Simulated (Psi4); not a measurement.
# PH (SMILES [PH]), step by step

We compute a geometry optimisation (triplet PH, UBP86/6-31+G*), then the energy (doublet PH+, UBP86/6-31+G*), then a structure relaxation (doublet PH+, UBP86/6-31+G*), then a single-point energy (triplet PH, UBP86/6-31+G*) of HP. 

The results are computed with Psi4 1.11.

### 1 The system as given

PH: 2 atoms, total charge 0, spin state triplet. As SMILES, `[PH]`. Geometry: relaxed at GFN2-xTB. The run starts from this shape.

Bond lengths: P1–H2 1.399 Å.

### 2 A geometry optimisation at UBP86/6-31+G(d) (density fitting, Cartesian functions) (run 1)

Contents of input.inp:

```
memory 1600 MB

molecule geom {
  0 3
  P
  H 1 R2

  R2 = 1.39907
}

set reference uks

result = opt("bp86/6-31+G*")
```

Command:

```bash
$ psi4 -n 1 input.inp input.out
```

input.out:

```text
[...]
  Running in c2v symmetry.
[...]
  Nuclear repulsion =    5.673524669995067
[...]
  Multiplicity = 3
[...]
  Nalpha       = 9
  Nbeta        = 7
[...]
    Number of basis functions: 25
[...]
   @DF-UKS iter   1:  -341.86561342111810   -2.59452e-01   1.16269e-02 DIIS/ADIIS
[...]
   @DF-UKS iter   6:  -341.89148707677418   -1.13687e-13   2.54459e-09 DIIS
[...]
   @S^2 Observed:                2.004628254E+00
[...]
  @DF-UKS Final Energy:  -341.89148707677418
   => Energetics <=
    Nuclear Repulsion Energy =              5.4808938010877517
    One-Electron Energy =                -482.9728195291039583
    Two-Electron Energy =                 159.1604044501666237
    DFT Exchange-Correlation Energy =     -23.5599657989246296
    Empirical Dispersion Energy =           0.0000000000000000
    VV10 Nonlocal Energy =                  0.0000000000000000
    Total Energy =                       -341.8914870767741832
[...]
 Multipole Moments:
 ------------------------------------------------------------------------------------
     Multipole            Electronic (a.u.)      Nuclear  (a.u.)        Total (a.u.)
 ------------------------------------------------------------------------------------
 L = 1.  Multiply by 2.5417464519 to convert [e a0] to [Debye]
 Dipole X            :          0.0000000            0.0000000            0.0000000
 Dipole Y            :          0.0000000            0.0000000            0.0000000
 Dipole Z            :         -1.1016398            1.3568883            0.2552485
 Magnitude           :                                                    0.2552485
[...]
  -Total Gradient:
     Atom            X                  Y                   Z
    ------   -----------------  -----------------  -----------------
       1        0.000000000000     0.000000000000     0.000059108548
       2       -0.000000000000     0.000000000000    -0.000059707752
[...]
    Final optimized geometry and variables:
    Molecular point group: c2v
    Full point group: C_inf_v
    Geometry (in Angstrom), charge = 0, multiplicity = 3:
    P
    H             1          R2
    R2        =    1.4482415548
    Psi4 run time: 0:00:03.05
[...]
```

On the terminal:

```text
Optimizer: Optimization complete!
```

Wall time 4.5 s (1 thread of Intel Xeon Platinum 8559C (Emerald Rapids), shared host); peak memory 0.25 GiB.

Step by step:

```
step  energy from the first frame kept (eV)  largest force (eV/Å)
   0                                 0.0000                1.0429
   1                                -0.0247                0.0263
   2                                -0.0247                0.0031
```

After the run. Bond lengths: P1–H2 1.448 Å.

### 3 The doublet cation: the energy at UBP86/6-31+G(d) (density fitting, Cartesian functions) (run 2)

Contents of calc.in:

```
memory 1.6 GB

molecule system {
  1 2
  P
  H 1 R2

  R2 = 1.448242
  symmetry c1
}

set reference uks

E = energy('bp86/6-31+G*')
print_variables()
```

Command:

```bash
$ psi4 calc.in calc.out -n 1
```

calc.out:

```text
[...]
  Running in c1 symmetry.
[...]
  Nuclear repulsion =    5.480892116131145
[...]
  Multiplicity = 2
[...]
  Nalpha       = 8
  Nbeta        = 7
[...]
    Number of basis functions: 25
[...]
   @DF-UKS iter   1:  -341.50770239968273    8.47878e-02   3.33022e-03 DIIS/ADIIS
[...]
   @DF-UKS iter   7:  -341.51264855652943   -1.73185e-09   2.83633e-07 DIIS
[...]
   @S^2 Observed:                7.527926824E-01
[...]
    Orbital Energies [Eh]
    ---------------------
    Alpha Occupied:
       1A    -76.802647     2A     -6.734606     3A     -4.961831
       4A     -4.951776     5A     -4.943930     6A     -0.892667
       7A     -0.624147     8A     -0.538423
    Alpha Virtual:
       9A     -0.528435    10A     -0.271594    11A     -0.171113
      12A     -0.118618    13A     -0.115664    14A     -0.113244
      15A      0.103119    16A      0.144228    17A      0.150465
      18A      0.151717    19A      0.228646    20A      0.238060
      21A      0.239894    22A      0.245562    23A      0.369337
      24A      0.699940    25A      2.948706
[...]
  @DF-UKS Final Energy:  -341.51264855652943
   => Energetics <=
    Nuclear Repulsion Energy =              5.4808921161311446
    One-Electron Energy =                -477.1639858029218431
    Two-Electron Energy =                 153.4309594599328932
    DFT Exchange-Correlation Energy =     -23.2605143296716079
    Empirical Dispersion Energy =           0.0000000000000000
    VV10 Nonlocal Energy =                  0.0000000000000000
    Total Energy =                       -341.5126485565294274
[...]
 Multipole Moments:
 ------------------------------------------------------------------------------------
     Multipole            Electronic (a.u.)      Nuclear  (a.u.)        Total (a.u.)
 ------------------------------------------------------------------------------------
 L = 1.  Multiply by 2.5417464519 to convert [e a0] to [Debye]
 Dipole X            :          0.0000000            0.0000000            0.0000000
 Dipole Y            :         -0.0000000            0.0000000           -0.0000000
 Dipole Z            :         -0.9709081            1.3568887            0.3859806
 Magnitude           :                                                    0.3859806
[...]
```

It took 2.7 s on 1 thread of Intel Xeon Platinum 8559C (Emerald Rapids), shared host; peak memory 0.22 GiB.

### 4 The doublet cation: a structure relaxation at UBP86/6-31+G(d) (density fitting, Cartesian functions) (run 3)

Contents of input.in:

```
memory 1600 mb

molecule {
  1 2
  P      0.000000     0.000000    -0.001550
  H      0.000000     0.000000     1.446692
  symmetry c1
}

set basis 6-31+G*
set reference uks

optimize('bp86')
```

Command:

```bash
$ psi4 -i input.in -o input.out -n 1
```

input.out:

```text
[...]
  Running in c1 symmetry.
[...]
  Nuclear repulsion =    5.480892116131144
[...]
  Multiplicity = 2
[...]
  Nalpha       = 8
  Nbeta        = 7
[...]
    Number of basis functions: 25
[...]
   @DF-UKS iter   1:  -341.50770239976271    8.47878e-02   3.33022e-03 ADIIS/DIIS
[...]
   @DF-UKS iter   5:  -341.51264887849879   -8.52651e-13   4.68319e-09 DIIS
[...]
   @S^2 Observed:                7.527933314E-01
[...]
  @DF-UKS Final Energy:  -341.51264887849879
   => Energetics <=
    Nuclear Repulsion Energy =              5.4771863007444184
    One-Electron Energy =                -477.1569287227305836
    Two-Electron Energy =                 153.4273489567511035
    DFT Exchange-Correlation Energy =     -23.2602554132637138
    Empirical Dispersion Energy =           0.0000000000000000
    VV10 Nonlocal Energy =                  0.0000000000000000
    Total Energy =                       -341.5126488784987941
[...]
 Multipole Moments:
 ------------------------------------------------------------------------------------
     Multipole            Electronic (a.u.)      Nuclear  (a.u.)        Total (a.u.)
 ------------------------------------------------------------------------------------
 L = 1.  Multiply by 2.5417464519 to convert [e a0] to [Debye]
 Dipole X            :         -0.0000000            0.0000000           -0.0000000
 Dipole Y            :          0.0000000            0.0000000            0.0000000
 Dipole Z            :         -0.9718940            1.3578067            0.3859128
 Magnitude           :                                                    0.3859128
[...]
  -Total Gradient:
     Atom            X                  Y                   Z
    ------   -----------------  -----------------  -----------------
       1       -0.000000000000    -0.000000000000    -0.000011482146
       2       -0.000000000000    -0.000000000000     0.000011444749
[...]
    Final optimized geometry and variables:
    Molecular point group: c1
    Full point group: C_inf_v
    Geometry (in Angstrom), charge = 1, multiplicity = 2:
    P            0.000000000000     0.000000000000    -0.045668842951
    H            0.000000000000     0.000000000000     1.403553024665
    Psi4 run time: 0:00:03.03
```

The script printed:

```text
Optimizer: Optimization complete!
```

Wall time 4.2 s (1 thread of Intel Xeon Platinum 8559C (Emerald Rapids), shared host); peak memory 0.25 GiB.

### 5 A single-point energy at UBP86/6-31+G(d) (density fitting, Cartesian functions) (run 4)

Contents of hp.xyz:

```xyz
2
HP
P      0.000000     0.000000    -0.001581
H      0.000000     0.000000     1.447641
```

Contents of hp.py:

```python
import psi4

psi4.set_memory('1600 MB')
psi4.set_num_threads(1)
psi4.set_output_file('hp.out', False)

with open('hp.xyz') as f:
    atoms = ''.join(f.readlines()[2:])
geom = psi4.geometry('0 3\n' + atoms + 'symmetry c1')

psi4.set_options({
    'basis': '6-31+G*',
    'reference': 'uks',
})

e_tot = psi4.energy("bp86")
print('E =', round(e_tot, 9))
```

Command:

```bash
$ python hp.py
```

hp.out:

```text
[...]
  Running in c1 symmetry.
[...]
  Nuclear repulsion =    5.477185800415672
[...]
  Multiplicity = 3
[...]
  Nalpha       = 9
  Nbeta        = 7
[...]
    Number of basis functions: 25
[...]
   @DF-UKS iter   1:  -341.86739439708606   -2.75176e-01   7.20389e-03 ADIIS/DIIS
[...]
   @DF-UKS iter   7:  -341.89148685822943    6.68422e-10   4.78599e-07 DIIS
[...]
   @S^2 Observed:                2.004629886E+00
[...]
    Orbital Energies [Eh]
    ---------------------
    Alpha Occupied:
       1A    -76.408335     2A     -6.349966     3A     -4.569611
       4A     -4.569611     5A     -4.563309     6A     -0.569235
       7A     -0.317504     8A     -0.228706     9A     -0.228706
    Alpha Virtual:
      10A     -0.016776    11A      0.028827    12A      0.043311
      13A      0.045453    14A      0.045453    15A      0.339120
      16A      0.377387    17A      0.377387    18A      0.383392
      19A      0.567588    20A      0.567589    21A      0.578427
      22A      0.578427    23A      0.651586    24A      0.990241
      25A      3.295110
[...]
  @DF-UKS Final Energy:  -341.89148685822943
   => Energetics <=
    Nuclear Repulsion Energy =              5.4771858004156719
    One-Electron Energy =                -482.9653933209350498
    Two-Electron Energy =                 159.1564414619670060
    DFT Exchange-Correlation Energy =     -23.5597207996770628
    Empirical Dispersion Energy =           0.0000000000000000
    VV10 Nonlocal Energy =                  0.0000000000000000
    Total Energy =                       -341.8914868582294275
[...]
 Multipole Moments:
 ------------------------------------------------------------------------------------
     Multipole            Electronic (a.u.)      Nuclear  (a.u.)        Total (a.u.)
 ------------------------------------------------------------------------------------
 L = 1.  Multiply by 2.5417464519 to convert [e a0] to [Debye]
 Dipole X            :          0.0000000            0.0000000            0.0000000
 Dipole Y            :         -0.0000000            0.0000000           -0.0000000
 Dipole Z            :         -1.1032433            1.3578069            0.2545636
 Magnitude           :                                                    0.2545636
[...]
```

Standard output:

```text
E = -341.891486858
```

Wall time 2.6 s (1 thread of Intel Xeon Platinum 8559C (Emerald Rapids), shared host); peak memory 0.22 GiB.

### 6 Results

| quantity | value |
| --- | --- |
| run 1, UBP86/6-31+G*: total energy at the end | -341.89149 Eh |
| run 1, UBP86/6-31+G*: dipole moment | 0.65 D |
| run 1, UBP86/6-31+G*: HOMO energy (highest over α and β) | -6.22 eV |
| run 1, UBP86/6-31+G*: LUMO energy (lowest over α and β) | -4.13 eV |
| run 1, UBP86/6-31+G*: bond length | 1.448 Å |
| run 1, UBP86/6-31+G*: ⟨S²⟩ | 2.005 |
| doublet cation, run 2: total energy | -341.51265 Eh |
| doublet cation, run 2: HOMO energy (highest over α and β) | -14.65 eV |
| doublet cation, run 2: LUMO energy (lowest over α and β) | -14.38 eV |
| doublet cation, run 2: ⟨S²⟩ | 0.753 |
| doublet cation, run 3: total energy at the end | -341.51265 Eh |
| doublet cation, run 3: HOMO energy (highest over α and β) | -14.65 eV |
| doublet cation, run 3: LUMO energy (lowest over α and β) | -14.38 eV |
| doublet cation, run 3: bond length | 1.449 Å |
| doublet cation, run 3: ⟨S²⟩ | 0.753 |
| vertical ionisation energy (to the doublet cation) | 10.309 eV |
| adiabatic ionisation energy (to the doublet cation, no zero-point term) | 10.309 eV |

**Reading.** The vertical ionisation energy comes to 10.31 eV (238 kcal/mol). The adiabatic ionisation energy (to the doublet cation, no zero-point term) is 10.31 eV (995 kJ/mol). The optimisation (run 1, UBP86/6-31+G*) took 3 steps and changed the energy by -0.025 eV. The optimisation (doublet cation, run 3) took 2 steps and changed the energy by -0.000 eV.
